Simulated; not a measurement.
Isomers of C3H6O. Isolated molecules, 0 K electronic values unless said otherwise. One relaxed conformer stands for each flexible species; it need not be the lowest. Strings in code marks are SMILES.

Quantity: electronic energy of isomers of C3H6O relative to `CC(C)=O`, in eV.

Case: `C=COC` (C–C–O–C torsion 0°). Geometry of `O(C)C=C` (neutral, multiplicity 1, Å):

```xyz
10

C      1.3809     0.4035    -0.1982
C      0.7575    -0.7715    -0.1429
O     -0.5515    -1.0109     0.0973
C     -1.3808     0.1183     0.3206
H      2.4410     0.4222    -0.4024
H      0.8842     1.3505    -0.0494
H      1.2815    -1.7069    -0.2964
H     -2.3827    -0.2667     0.4932
H     -1.0459     0.6822     1.1962
H     -1.3842     0.7794    -0.5510
```

**Question.** What is the computed electronic energy of isomers of C3H6O relative to `CC(C)=O` (frozen-core CCSDT(Q)/6-31g // B3LYP-D3(BJ)/def2-TZVP)?

**Answer.** 1.22 eV.
